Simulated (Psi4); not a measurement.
# C4H8O (ethyl vinyl ether): HF/3-21G, part 2 of 2

Psi4 1.11.

## (3) The triplet, same level

calc.dat

```
memory 1600 MB

molecule {
  0 3
  C
  C 1 R2
  O 2 R3 1 A3
  C 3 R4 2 A4 1 D4
  C 4 R5 3 A5 2 D5
  H 1 R6 2 A6 3 D6
  H 1 R7 6 A7 2 D7
  H 2 R8 1 A8 6 D8
  H 4 R9 3 A9 2 D9
  H 4 R10 9 A10 3 D10
  H 5 R11 4 A11 10 D11
  H 5 R12 11 A12 4 D12
  H 5 R13 11 A13 12 D13

  R2 = 1.330346
  R3 = 1.343152
  A3 = 128.18995
  R4 = 1.415072
  A4 = 116.78252
  D4 = 0.02732
  R5 = 1.505653
  A5 = 108.19673
  D5 = 179.90733
  R6 = 1.080853
  A6 = 118.60864
  D6 = -179.94848
  R7 = 1.081097
  A7 = 117.75461
  D7 = -179.95902
  R8 = 1.085078
  A8 = 121.62061
  D8 = 0.01821
  R9 = 1.097506
  A9 = 109.25845
  D9 = -58.85921
  R10 = 1.097398
  A10 = 107.63803
  D10 = -118.54653
  R11 = 1.091493
  A11 = 110.75815
  D11 = 59.82906
  R12 = 1.091514
  A12 = 108.39731
  D12 = -121.70839
  R13 = 1.091902
  A13 = 108.41018
  D13 = -117.49065
  units angstrom
  symmetry c1
  no_reorient
  no_com
}

set {
  basis         3-21G
  reference     uhf
  puream        true
  e_convergence 1e-09
  d_convergence 1e-08
  scf_type      pk
  maxiter       200
}

gradient('hf')
print_variables()
```

Launch:

```console
psi4 -n 1 calc.dat calc.out
```

calc.out:

```text
Psi4 1.11 release

gradient() will perform analytic gradient computation.

   => Loading Basis Set <=

    Name: 3-21G
    Role: ORBITAL
    Keyword: BASIS

         ---------------------------------------------------------
                                   SCF
                              UHF Reference
                        1 Threads,   1525 MiB Core
         ---------------------------------------------------------

  ==> Geometry <==

    Molecular point group: c1
    Full point group: C1

    Geometry (in Angstrom), charge = 0, multiplicity = 3:

       Center              X                  Y                   Z               Mass
    ------------   -----------------  -----------------  -----------------  -----------------
         C           -0.000725631576     1.391789607951    -1.564112394898    12.000000000000
         C           -0.000725631576     1.391789607951    -0.233766394898    12.000000000000
         O           -0.000725631576     0.336118671635     0.596664920336    15.994914619570
         C           -0.000123275258    -0.946084514907    -0.001986389505    12.000000000000
         C            0.002082995323    -1.977238099749     1.095150052897    12.000000000000
         H            0.000127606402     2.340681725081    -2.081651021131     1.007825032230
         H           -0.000850703803     0.491704739768    -2.162959568921     1.007825032230
         H           -0.000188454873     2.315775030195     0.335131589810     1.007825032230
         H           -0.886642490346    -1.047672059249    -0.640956711312     1.007825032230
         H            0.884986142191    -1.046042358463    -0.642979462057     1.007825032230
         H            0.888268286756    -1.871607404150     1.723540659482     1.007825032230
         H           -0.882257277530    -1.872560485767     1.726329655812     1.007825032230
         H            0.002019081515    -2.980825712354     0.664961864606     1.007825032230

  Running in c1 symmetry.

  Rotational constants: A =      0.55334  B =      0.09483  C =      0.08349 [cm^-1]
  Rotational constants: A =  16588.68778  B =   2842.78766  C =   2502.88556 [MHz]
  Nuclear repulsion =  177.646940036799492

  Charge       = 0
  Multiplicity = 3
  Electrons    = 40
  Nalpha       = 21
  Nbeta        = 19

  ==> Algorithm <==

  SCF Algorithm Type is PK.
  DIIS enabled.
  MOM disabled.
  Fractional occupation disabled.
  Guess Type is SAD.
  Energy threshold   = 1.00e-09
  Density threshold  = 1.00e-08
  Integral threshold = 1.00e-12

  ==> Primary Basis <==

  Basis Set: 3-21G
    Blend: 3-21G
    Number of shells: 41
    Number of basis functions: 61
    Number of Cartesian functions: 61
    Spherical Harmonics?: true
    Max angular momentum: 1

  ==> Integral Setup <==

  Using in-core PK algorithm.
   Calculation information:
      Number of atoms:                  13
      Number of AO shells:              41
      Number of primitives:             69
      Number of atomic orbitals:        61
      Number of basis functions:        61

      Integral cutoff                 1.00e-12
      Number of threads:                 1

  Performing in-core PK
  Using 3577772 doubles for integral storage.
  We computed 315468 shell quartets total.
  Whereas there are 371091 unique shell quartets.

  ==> DiskJK: Disk-Based J/K Matrices <==

    J tasked:                  Yes
    K tasked:                  Yes
    wK tasked:                  No
    Memory [MiB]:             1144
    Schwarz Cutoff:          1E-12

  Minimum eigenvalue in the overlap matrix is 1.2530186306E-02.
  Reciprocal condition number of the overlap matrix is 2.8525065565E-03.
    Using symmetric orthogonalization.

  ==> Pre-Iterations <==

  SCF Guess: Superposition of Atomic Densities via on-the-fly atomic UHF (no occupation information).

   -------------------------
    Irrep   Nso     Nmo
   -------------------------
     A         61      61
   -------------------------
    Total      61      61
   -------------------------

  ==> Iterations <==

                        Total Energy        Delta E     RMS |[F,P]|

   @UHF iter SAD:  -228.72030674833408   -2.28720e+02   0.00000e+00
   @UHF iter   1:  -229.41887355692850   -6.98567e-01   5.73979e-03 DIIS/ADIIS
   @UHF iter   2:  -229.51189375822076   -9.30202e-02   2.44471e-03 DIIS/ADIIS
   @UHF iter   3:  -229.52672514738106   -1.48314e-02   7.80816e-04 DIIS/ADIIS
   @UHF iter   4:  -229.53158497770960   -4.85983e-03   5.52761e-04 DIIS/ADIIS
   @UHF iter   5:  -229.53313156395873   -1.54659e-03   3.36932e-04 DIIS/ADIIS
   @UHF iter   6:  -229.53469873916151   -1.56718e-03   1.61052e-04 DIIS/ADIIS
   @UHF iter   7:  -229.53498818231631   -2.89443e-04   4.81453e-05 DIIS
   @UHF iter   8:  -229.53500040553863   -1.22232e-05   2.21977e-05 DIIS
   @UHF iter   9:  -229.53500346010111   -3.05456e-06   8.69491e-06 DIIS
   @UHF iter  10:  -229.53500406944534   -6.09344e-07   2.57205e-06 DIIS
   @UHF iter  11:  -229.53500411790969   -4.84644e-08   9.37683e-07 DIIS
   @UHF iter  12:  -229.53500412342149   -5.51179e-09   4.15255e-07 DIIS
   @UHF iter  13:  -229.53500412464126   -1.21977e-09   1.89842e-07 DIIS
   @UHF iter  14:  -229.53500412491167   -2.70404e-10   8.26138e-08 DIIS
   @UHF iter  15:  -229.53500412496263   -5.09601e-11   3.04822e-08 DIIS
   @UHF iter  16:  -229.53500412496891   -6.28120e-12   1.15939e-08 DIIS
   @UHF iter  17:  -229.53500412497024   -1.33582e-12   5.21299e-09 DIIS
  Energy and wave function converged.

  ==> Post-Iterations <==

   @Spin Contamination Metric:   1.976768123E-02
   @S^2 Expected:                2.000000000E+00
   @S^2 Observed:                2.019767681E+00
   @S   Expected:                1.000000000E+00
   @S   Observed:                1.000000000E+00

    Orbital Energies [Eh]
    ---------------------

    Alpha Occupied:

       1A    -20.475282     2A    -11.227606     3A    -11.186822
       4A    -11.167165     5A    -11.160513     6A     -1.415808
       7A     -1.081146     8A     -1.023090     9A     -0.874655
      10A     -0.786450    11A     -0.691650    12A     -0.685783
      13A     -0.659814    14A     -0.580459    15A     -0.564399
      16A     -0.546490    17A     -0.510899    18A     -0.501377
      19A     -0.477116    20A     -0.450424    21A     -0.202405

    Alpha Virtual:

      22A      0.269184    23A      0.292339    24A      0.299417
      25A      0.322536    26A      0.322755    27A      0.351502
      28A      0.365632    29A      0.376078    30A      0.408329
      31A      0.462733    32A      0.522297    33A      0.591968
      34A      0.889916    35A      0.906585    36A      0.930466
      37A      0.934694    38A      0.986219    39A      0.996178
      40A      1.027363    41A      1.051371    42A      1.095926
      43A      1.139555    44A      1.154446    45A      1.227434
      46A      1.314422    47A      1.327111    48A      1.352218
      49A      1.366309    50A      1.377471    51A      1.406125
      52A      1.510250    53A      1.586801    54A      1.632719
      55A      1.891384    56A      1.944610    57A      1.973075
      58A      2.148622    59A      2.310892    60A      2.515524
      61A      3.624459

    Beta Occupied:

       1A    -20.466860     2A    -11.228208     3A    -11.163283
       4A    -11.160561     5A    -11.143657     6A     -1.389219
       7A     -1.036952     8A     -0.954019     9A     -0.861422
      10A     -0.741772    11A     -0.671775    12A     -0.653841
      13A     -0.637319    14A     -0.555051    15A     -0.542083
      16A     -0.527774    17A     -0.505891    18A     -0.466986
      19A     -0.435484

    Beta Virtual:

      20A      0.069558    21A      0.274720    22A      0.302039
      23A      0.309188    24A      0.322092    25A      0.332175
      26A      0.335920    27A      0.359304    28A      0.383062
      29A      0.384662    30A      0.419679    31A      0.467270
      32A      0.566177    33A      0.610302    34A      0.900972
      35A      0.919350    36A      0.947300    37A      0.992096
      38A      1.028614    39A      1.045386    40A      1.055231
      41A      1.124310    42A      1.130905    43A      1.152148
      44A      1.180944    45A      1.230269    46A      1.326319
      47A      1.331111    48A      1.352755    49A      1.367697
      50A      1.389328    51A      1.407172    52A      1.522225
      53A      1.595798    54A      1.668326    55A      1.907091
      56A      1.980229    57A      2.017082    58A      2.152440
      59A      2.312130    60A      2.521904    61A      3.637945

    Final Occupation by Irrep:
              A
    DOCC [    19 ]
    SOCC [     2 ]
    NA   [    21 ]
    NB   [    19 ]

  @UHF Final Energy:  -229.53500412497024

   => Energetics <=

    Nuclear Repulsion Energy =            177.6469400367994922
    One-Electron Energy =                -662.9523795574427822
    Two-Electron Energy =                 255.7704353956730472
    Total Energy =                       -229.5350041249702429

  UHF NO Occupations:
  HONO-2 :   19  A 1.9957155
  HONO-1 :   20  A 1.0000000
  HONO-0 :   21  A 1.0000000
  LUNO+0 :   22  A 0.0042845
  LUNO+1 :   23  A 0.0025844
  LUNO+2 :   24  A 0.0013321
  LUNO+3 :   25  A 0.0010671

Computation Completed

Properties will be evaluated at   0.000000,   0.000000,   0.000000 [a0]

Properties computed using the SCF density matrix

 Multipole Moments:

 ------------------------------------------------------------------------------------
     Multipole            Electronic (a.u.)      Nuclear  (a.u.)        Total (a.u.)
 ------------------------------------------------------------------------------------

 L = 1.  Multiply by 2.5417464519 to convert [e a0] to [Debye]
 Dipole X            :         -0.0040799            0.0051172            0.0010372
 Dipole Y            :          3.0692297           -3.4394103           -0.3701806
 Dipole Z            :          0.4390379           -1.0082717           -0.5692338
 Magnitude           :                                                    0.6790154

 ------------------------------------------------------------------------------------

	total time  =          1 seconds =       0.02 minutes

         ------------------------------------------------------------
                                   SCF GRAD
         ------------------------------------------------------------

  ==> Geometry <==

    Molecular point group: c1
    Full point group: C1

    Geometry (in Angstrom), charge = 0, multiplicity = 3:

       Center              X                  Y                   Z               Mass
    ------------   -----------------  -----------------  -----------------  -----------------
         C           -0.000725631576     1.391789607951    -1.564112394898    12.000000000000
         C           -0.000725631576     1.391789607951    -0.233766394898    12.000000000000
         O           -0.000725631576     0.336118671635     0.596664920336    15.994914619570
         C           -0.000123275258    -0.946084514907    -0.001986389505    12.000000000000
         C            0.002082995323    -1.977238099749     1.095150052897    12.000000000000
         H            0.000127606402     2.340681725081    -2.081651021131     1.007825032230
         H           -0.000850703803     0.491704739768    -2.162959568921     1.007825032230
         H           -0.000188454873     2.315775030195     0.335131589810     1.007825032230
         H           -0.886642490346    -1.047672059249    -0.640956711312     1.007825032230
         H            0.884986142191    -1.046042358463    -0.642979462057     1.007825032230
         H            0.888268286756    -1.871607404150     1.723540659482     1.007825032230
         H           -0.882257277530    -1.872560485767     1.726329655812     1.007825032230
         H            0.002019081515    -2.980825712354     0.664961864606     1.007825032230

  Nuclear repulsion =  177.646940036799492

  ==> Basis Set <==

  Basis Set: 3-21G
    Blend: 3-21G
    Number of shells: 41
    Number of basis functions: 61
    Number of Cartesian functions: 61
    Spherical Harmonics?: true
    Max angular momentum: 1

  ==> DirectJKGrad: Integral-Direct SCF Gradients <==

    Gradient:                    1
    J tasked:                  Yes
    K tasked:                  Yes
    wK tasked:                  No
    Integrals threads:           1
    Schwarz Cutoff:          1E-12

  -Total Gradient:
     Atom            X                  Y                   Z
    ------   -----------------  -----------------  -----------------
       1       -0.000003452682     0.007082259184     0.208297876634
       2        0.000031585862    -0.064994031008    -0.199890495167
       3       -0.000042496440     0.021294684250    -0.015629409021
       4        0.000098755364     0.015231340975     0.020225124801
       5       -0.000030657961     0.013115577058    -0.010644015619
       6       -0.000006457252     0.008394525137    -0.000717504198
       7        0.000006010383    -0.009439527061    -0.001172406495
       8        0.000007461655     0.008646948905     0.006306586850
       9       -0.007138170820     0.003556280475    -0.006184096535
      10        0.007067236814     0.003581926560    -0.006186527461
      11        0.005272215992    -0.000973604084     0.004066385005
      12       -0.005266589339    -0.000976552039     0.004107844233
      13        0.000004558425    -0.004519828352    -0.002579363028

	total time  =          1 seconds =       0.02 minutes

  Variable Map:
  ----------------------------------------------------------------------------
  "CURRENT ENERGY"           =>    -229.535004124970
  "CURRENT REFERENCE ENERGY" =>    -229.535004124970
  "DD SOLVATION ENERGY"      =>       0.000000000000
  "HF KINETIC ENERGY"        =>     229.585576528203
  "HF POTENTIAL ENERGY"      =>    -459.120580653173
  "HF TOTAL ENERGY"          =>    -229.535004124970
  "HF VIRIAL RATIO"          =>       1.999779723082
  "NUCLEAR REPULSION ENERGY" =>     177.646940036799
  "ONE-ELECTRON ENERGY"      =>    -662.952379557443
  "PCM POLARIZATION ENERGY"  =>       0.000000000000
  "PE ENERGY"                =>       0.000000000000
  "SCF ITERATION ENERGY"     =>    -229.535004124970
  "SCF ITERATIONS"           =>      17.000000000000
  "SCF TOTAL ENERGY"         =>    -229.535004124970
  "TWO-ELECTRON ENERGY"      =>     255.770435395673

  Array Variable Map:
  ----------------------------------------------------------------------------
  "CURRENT DIPOLE"           =>       0.001037244384 ... -0.569233788195 1 by 3
  "CURRENT GRADIENT"         =>      -0.000003452682 ... -0.002579363028 13 by 3
  "HF TOTAL GRADIENT"        =>      -0.000003452682 ... -0.002579363028 13 by 3
  "SCF DIPOLE"               =>       0.001037244384 ... -0.569233788195 1 by 3
  "SCF TOTAL ENERGIES"       =>    -228.720306748334 ... -229.535004124970 1 by 18
  "SCF TOTAL GRADIENT"       =>      -0.000003452682 ... -0.002579363028 13 by 3

    Psi4 run time: 0:00:02.46
```

It took 3.6 s on 1 thread of Intel Xeon Platinum 8259CL at 2.50GHz (Skylake/Cascade Lake), shared host; peak memory 0.21 GiB.

## (4) Results

The summary covers parts 1 to 2.

At HF/3-21G:

| quantity | value |
| --- | --- |
| singlet: total energy | -229.67654 Eh |
| singlet: dipole moment | 1.10 D |
| singlet: HOMO energy | -9.22 eV |
| singlet: LUMO energy | 5.72 eV |
| singlet: HOMO–LUMO gap | 14.94 eV |
| singlet: largest force on an atom | 1.851 eV/Å |
| triplet: total energy | -229.53500 Eh |
| triplet: dipole moment | 1.73 D |
| triplet: HOMO energy (highest over α and β) | -5.51 eV |
| triplet: LUMO energy (lowest over α and β) | 1.89 eV |
| triplet: ⟨S²⟩ | 2.020 |
| triplet: largest force on an atom | 10.808 eV/Å |
| vertical energy of the triplet above the singlet | 3.851 eV |

At this shape the triplet lies 3.85 eV (89 kcal/mol) above the singlet. The largest force (singlet) is 1.85 eV/Å: the shape isn't a stationary point for this species at this level.
